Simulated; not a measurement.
Program: an electronic-structure code.

The input (input.yaml):

```yaml
crystal:
  periodic: [false, false, false]
  atoms:
    - { symbol: Si, position_ang: [-0.11237, 0.221393, 0.099772] }
    - { symbol: "N", position_ang: [0.078038, -0.098911, 1.829364] }
    - { symbol: H, position_ang: [-0.782996, -0.252902, 2.350967] }
    - { symbol: H, position_ang: [0.648201, 0.572678, 2.340202] }
    - { symbol: H, position_ang: [1.254637, 0.344058, -0.472294] }
    - { symbol: H, position_ang: [-0.868045, 1.483432, -0.181501] }
    - { symbol: H, position_ang: [-0.862459, -0.923996, -0.480168] }
    - { symbol: F, position_ang: [1.375911, -2.308784, 1.268393] }
    - { symbol: H, position_ang: [0.930084, -1.557168, 1.644566] }
basis:
  gaussian: { orbitals: def2-SVP }
hamiltonian:
  xc: pbe0
  dispersion: d4
neb:
  order_check: false
  images: 7
  f_tol: 0.05
  max_iterations: 8
  optimiser: fire
  climbing: true
  final_atoms:
    - { symbol: Si, position_ang: [0.36540846, -0.15566198, -0.31807373] }
    - { symbol: "N", position_ang: [-0.10999433, -0.34363552, 2.29640399] }
    - { symbol: H, position_ang: [-1.00692434, -0.70826104, 2.61338227] }
    - { symbol: H, position_ang: [0.0942909, 0.47790974, 2.86361711] }
    - { symbol: H, position_ang: [0.73613562, -0.13051449, -1.77419786] }
    - { symbol: H, position_ang: [0.4427192, 1.25602535, 0.14413732] }
    - { symbol: H, position_ang: [-0.99254174, -0.75989197, -0.2563895] }
    - { symbol: F, position_ang: [1.53468509, -1.1139378, 0.31071173] }
    - { symbol: H, position_ang: [0.59722213, -1.04223229, 2.51970967] }
  initial_path:
    images:
      - { positions_ang: [[-0.11237, 0.221393, 0.099772], [0.078038, -0.098911, 1.829364], [-0.782996, -0.252902, 2.350967], [0.648201, 0.572678, 2.340202], [1.254637, 0.344058, -0.472294], [-0.868045, 1.483432, -0.181501], [-0.862459, -0.923996, -0.480168], [1.375911, -2.308784, 1.268393], [0.930084, -1.557168, 1.644566]] }
      - { positions_ang: [[-0.08754152, 0.17194788, 0.07735694], [0.06136028, -0.0830988, 1.91681425], [-0.80152603, -0.27210191, 2.44100612], [0.70907101, 0.48686418, 2.43183751], [1.28051149, 0.27055412, -0.47696857], [-0.83032441, 1.41788064, -0.24504014], [-0.82062681, -0.98314091, -0.48537447], [1.28038015, -2.1017429, 1.08978143], [0.86969684, -1.4273623, 1.64988792]] }
      - { positions_ang: [[-0.06271304, 0.12250276, 0.05494188], [0.04468256, -0.06728661, 2.0042645], [-0.82005606, -0.29130182, 2.53104525], [0.76994102, 0.40105036, 2.52347302], [1.30638598, 0.19705024, -0.48164315], [-0.79260382, 1.35232927, -0.30857928], [-0.77879462, -1.04228581, -0.49058093], [1.1848493, -1.89470181, 0.91116986], [0.80930969, -1.2975566, 1.65520985]] }
      - { positions_ang: [[-0.03788456, 0.07305765, 0.03252682], [0.02800483, -0.05147441, 2.09171475], [-0.8385861, -0.31050173, 2.62108437], [0.83081103, 0.31523654, 2.61510853], [1.33226047, 0.12354637, -0.48631772], [-0.75488323, 1.28677791, -0.37211841], [-0.73696243, -1.10143072, -0.4957874], [1.08931845, -1.68766071, 0.73255829], [0.74892253, -1.16775089, 1.66053177]] }
      - { positions_ang: [[-0.01305607, 0.02361253, 0.01011176], [0.01132711, -0.03566222, 2.179165], [-0.85711613, -0.32970165, 2.7111235], [0.89168103, 0.22942272, 2.70674404], [1.35813496, 0.05004249, -0.49099229], [-0.71716265, 1.22122655, -0.43565755], [-0.69513023, -1.16057562, -0.50099386], [0.9937876, -1.48061961, 0.55394671], [0.68853537, -1.03794519, 1.66585369]] }
      - { positions_ang: [[0.08156006, -0.0212061, -0.07193461], [-0.01900325, -0.11265554, 2.20847475], [-0.89456818, -0.4243415, 2.68668819], [0.6923335, 0.29154448, 2.74596231], [1.20263513, 0.00490324, -0.81179369], [-0.42719218, 1.22992625, -0.29070883], [-0.76948311, -1.06040471, -0.43984277], [1.12901197, -1.38894916, 0.49313797], [0.66570706, -1.03901697, 1.87931769]] }
      - { positions_ang: [[0.17617619, -0.06602472, -0.15398098], [-0.04933361, -0.18964887, 2.2377845], [-0.93202023, -0.51898135, 2.66225289], [0.49298597, 0.35366623, 2.78518058], [1.04713529, -0.040236, -1.13259508], [-0.13722172, 1.23862595, -0.14576011], [-0.84383599, -0.96023379, -0.37869168], [1.26423634, -1.29727871, 0.43232922], [0.64287875, -1.04008874, 2.09278168]] }
      - { positions_ang: [[0.27079233, -0.11084335, -0.23602736], [-0.07966397, -0.26664219, 2.26709424], [-0.96947229, -0.61362119, 2.63781758], [0.29363844, 0.41578798, 2.82439884], [0.89163546, -0.08537525, -1.45339647], [0.15274874, 1.24732565, -0.0008114], [-0.91818886, -0.86006288, -0.31754059], [1.39946072, -1.20560825, 0.37152047], [0.62005044, -1.04116052, 2.30624568]] }
      - { positions_ang: [[0.36540846, -0.15566198, -0.31807373], [-0.10999433, -0.34363552, 2.29640399], [-1.00692434, -0.70826104, 2.61338227], [0.0942909, 0.47790974, 2.86361711], [0.73613562, -0.13051449, -1.77419786], [0.4427192, 1.25602535, 0.14413732], [-0.99254174, -0.75989197, -0.2563895], [1.53468509, -1.1139378, 0.31071173], [0.59722213, -1.04223229, 2.51970967]] }
  n_images: 5
```

Command:

```bash
$ dft run input.yaml --threads 1 --pin off --max-ram 2048MiB --backend cpu --events-out ev --progress --plain --runs-dir out
```

Problem. What does the program answer?

Solution. The input was rejected before any iteration.

```
Error: YAML parse error: error: line 46 column 3: unknown field `n_images`, expected one of images, spring, climbing, order_check, relax_end_points, f_tol, exx_force_gate, max_iterations, max_displacement, density_extrapolation, optimiser, initial_path, freeze_fraction, magnetization_jump, magnetization_bend, levels_near_fermi, parallel_images, constraints, final_atoms
  --> <input>:46:3
   |
44 |       - { positions_ang: [[0.27079233, -0.11084335, -0.23602736], […
45 |       - { positions_ang: [[0.36540846, -0.15566198, -0.31807373], […
46 |   n_images: 5
   |   ^ unknown field `n_images`, expected one of images, spring, climbing, order_check, relax_end_points, f_tol, exx_force_gate, max_iterations, max_displacement, density_extrapolation, optimiser, initial_path, freeze_fraction, magnetization_jump, magnetization_bend, levels_near_fermi, parallel_images, constraints, final_atoms
```

Cost: the PBE0-D4/def2-SVP path search behind this (9 atoms in its input) lasted 0.02 s of wall time on one thread of Arm Neoverse V2. The host was shared, and the program was a development build.
